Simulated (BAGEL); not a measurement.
# CH2NSi (SMILES N#C[SiH2]): ROHF/def2-SVPD (density fitting with qzvpp-jkfit)

What is the vertical doublet–quartet gap of CH2NSi at ROHF/def2-SVPD (density fitting with qzvpp-jkfit)? 

The calculation is run with BAGEL 1.2.2.

**1. The molecule**

The species is CH2NSi (5 atoms), typed as a doublet with charge 0. SMILES: `N#C[SiH2]`. Geometry: relaxed at PBE0-D4/def2-TZVP.

Bond lengths: N1–C2 1.155 Å, C2–Si3 1.830 Å, Si3–H4 1.480 Å, Si3–H5 1.480 Å. Angles: N1–C2–Si3 175.8°, C2–Si3–H4 109.4°, C2–Si3–H5 109.4°, H4–Si3–H5 114.2°.

**2. A single-point energy at ROHF/def2-SVPD (density fitting with qzvpp-jkfit)**

Contents of input.json:

```json
{ "bagel": [

{
  "title": "molecule",
  "basis": "def2-svpd.json",
  "df_basis": "qzvpp-jkfit",
  "angstrom": true,
  "geometry": [
    { "atom": "N", "xyz": [       1.041800,      -1.219200,       1.572300 ] },
    { "atom": "C", "xyz": [       0.565900,      -0.625200,       0.703900 ] },
    { "atom": "Si", "xyz": [      -0.092000,       0.267800,      -0.751900 ] },
    { "atom": "H", "xyz": [      -1.455400,      -0.223000,      -1.053700 ] },
    { "atom": "H", "xyz": [      -0.010400,       1.726000,      -0.511800 ] }
  ]
},

{
  "title": "rohf",
  "nopen": 1
},

{
  "title": "print",
  "file": "orbitals.molden",
  "orbitals": true
}

]}
```

The basis set def2-SVPD is read from a file made from the Basis Set Exchange's data (not shown).

On the command line:

```bash
$ BAGEL_NUM_THREADS=1 BAGEL input.json > input.out
```

Log:

```text
* using 1 threads per process

  ===============================================================
  ===============================================================

  *** Geometry ***

  { "atom" : "N", "xyz" : [      1.968717,     -2.303954,      2.971216 ] },
  { "atom" : "C", "xyz" : [      1.069396,     -1.181457,      1.330178 ] },
  { "atom" : "Si", "xyz" : [     -0.173855,      0.506069,     -1.420885 ] },
  { "atom" : "H", "xyz" : [     -2.750307,     -0.421409,     -1.991204 ] },
  { "atom" : "H", "xyz" : [     -0.019653,      3.261667,     -0.967162 ] },

  Number of auxiliary basis functions:      316

  Since a DF basis is specified, we compute 2- and 3-index integrals:
    o Being stored without compression. Storage requirement is 0.016 GB

  Number of basis functions:       80
  Number of electrons      :       29

    * METHOD: MOLECULE                             0.09

  *** Open-shell HF ***

  === Nuclear Repulsion ===
    75.4582738500

      * DIIS with orbital gradients will be used.

  === ROHF iteration (def2-svpd.json) ===
      0       -382.00618876          0.04013706           0.05
      1       -382.08811594          0.03749387           0.04
      2       -382.11041141          0.03366754           0.04
      3       -382.20465613          0.00298269           0.04
      4       -382.20637352          0.00133962           0.05
      5       -382.20691186          0.00045296           0.05
      6       -382.20703839          0.00010823           0.04
      7       -382.20708326          0.00002729           0.04
      8       -382.20709070          0.00001068           0.04
      9       -382.20709160          0.00000556           0.04
     10       -382.20709166          0.00000323           0.04
     11       -382.20709169          0.00000130           0.04
     12       -382.20709169          0.00000048           0.04
     13       -382.20709170          0.00000021           0.04
     14       -382.20709170          0.00000010           0.05
     15       -382.20709170          0.00000004           0.05
     16       -382.20709170          0.00000002           0.04
     17       -382.20709170          0.00000001           0.04
    * SCF iteration converged.

    * S^2 (ROHF) is 0.7500

    * Permanent dipole moment:
           (    0.579326,    -0.728522,     1.074585) a.u.

    * METHOD: ROHF                                 0.89

    * METHOD: PRINT                                0.02

  ===============================================================
```

It took 1.1 s on 1 thread of Arm Neoverse V1, shared host.

**3. The quartet**

Contents of job.json:

```json
{ "bagel": [

{
  "title": "molecule",
  "basis": "def2-svpd.json",
  "df_basis": "qzvpp-jkfit",
  "angstrom": true,
  "geometry": [
    { "atom": "N", "xyz": [    1.041800,   -1.219200,    1.572300 ] },
    { "atom": "C", "xyz": [    0.565900,   -0.625200,    0.703900 ] },
    { "atom": "Si", "xyz": [   -0.092000,    0.267800,   -0.751900 ] },
    { "atom": "H", "xyz": [   -1.455400,   -0.223000,   -1.053700 ] },
    { "atom": "H", "xyz": [   -0.010400,    1.726000,   -0.511800 ] }
  ]
},
{ "title": "rohf", "nopen": 3 },
{ "title": "print", "file": "orbitals.molden", "orbitals": true }

]}
```

The basis set def2-SVPD is read from a file made from the Basis Set Exchange's data (not shown).

On the command line:

```bash
$ BAGEL_NUM_THREADS=1 BAGEL job.json > job.out
```

Log:

```text
* using 1 threads per process

  ===============================================================
  ===============================================================

  *** Geometry ***

  { "atom" : "N", "xyz" : [      1.968717,     -2.303954,      2.971216 ] },
  { "atom" : "C", "xyz" : [      1.069396,     -1.181457,      1.330178 ] },
  { "atom" : "Si", "xyz" : [     -0.173855,      0.506069,     -1.420885 ] },
  { "atom" : "H", "xyz" : [     -2.750307,     -0.421409,     -1.991204 ] },
  { "atom" : "H", "xyz" : [     -0.019653,      3.261667,     -0.967162 ] },

  Number of auxiliary basis functions:      316

  Since a DF basis is specified, we compute 2- and 3-index integrals:
    o Being stored without compression. Storage requirement is 0.016 GB

  Number of basis functions:       80
  Number of electrons      :       29

    * METHOD: MOLECULE                             0.09

  *** Open-shell HF ***

  === Nuclear Repulsion ===
    75.4582738500

      * DIIS with orbital gradients will be used.

  === ROHF iteration (def2-svpd.json) ===
      0       -381.50634731          0.04989159           0.04
      1       -381.13607860          0.08538204           0.05
      2       -380.40615144          0.09648206           0.05
      3       -381.92582811          0.02178035           0.05
      4       -382.00012631          0.00699833           0.05
      5       -382.01272815          0.00273412           0.05
      6       -382.01586879          0.00110811           0.05
      7       -382.01646403          0.00043691           0.05
      8       -382.01658215          0.00010581           0.05
      9       -382.01661433          0.00003543           0.05
     10       -382.01662003          0.00001310           0.05
     11       -382.01662094          0.00000531           0.05
     12       -382.01662100          0.00000223           0.05
     13       -382.01662102          0.00000142           0.05
     14       -382.01662104          0.00000105           0.05
     15       -382.01662105          0.00000089           0.05
     16       -382.01662105          0.00000054           0.05
     17       -382.01662106          0.00000029           0.05
     18       -382.01662106          0.00000019           0.05
     19       -382.01662106          0.00000015           0.05
     20       -382.01662106          0.00000015           0.05
     21       -382.01662106          0.00000014           0.05
     22       -382.01662106          0.00000014           0.05
     23       -382.01662106          0.00000013           0.05
     24       -382.01662106          0.00000011           0.05
     25       -382.01662106          0.00000010           0.04
     26       -382.01662106          0.00000008           0.05
     27       -382.01662106          0.00000005           0.05
     28       -382.01662106          0.00000004           0.05
     29       -382.01662106          0.00000003           0.05
     30       -382.01662106          0.00000002           0.05
     31       -382.01662106          0.00000002           0.05
     32       -382.01662106          0.00000001           0.05
     33       -382.01662106          0.00000001           0.05
    * SCF iteration converged.

    * S^2 (ROHF) is 3.7500

    * Permanent dipole moment:
           (    0.369449,    -0.466128,     0.691315) a.u.

    * METHOD: ROHF                                 1.66

    * METHOD: PRINT                                0.02

  ===============================================================
```

Run time: 1.9 s. Hardware: 1 thread of Arm Neoverse V1, shared host.

**4. Results**

Level: ROHF/def2-SVPD (density fitting with qzvpp-jkfit).

| quantity | value |
| --- | --- |
| doublet: total energy | -382.20709 Eh |
| doublet: dipole moment | 3.61 D |
| doublet: ⟨S²⟩ | 0.750 |
| quartet: total energy | -382.01662 Eh |
| quartet: dipole moment | 2.32 D |
| quartet: ⟨S²⟩ | 3.750 |
| vertical energy of the quartet above the doublet | 5.183 eV |

**Reading.** At this shape the quartet lies 5.18 eV (500 kJ/mol) above the doublet.
